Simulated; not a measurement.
# Elastic constant C13 of 2H-SiC at several levels of theory

No measured value is used here.

| level (code) | value (GPa) | cell (Å³/atom) |
|---|---|---|
| LDA | … | 10.14 |
| PBE | 50.5 | 10.50 |
| PBEsol | 57.6 | 10.34 |
| r²SCAN | 49.1 | 10.34 |

Task: Fill in the missing entries.

Result: 
- LDA, value (GPa): 59.6

Each level is taken at its own relaxed cell. Cutoffs differ between the levels. The program's density-functional and Hartree–Fock values are scalar-relativistic unless marked +SOC, with PAW data made under PBE.
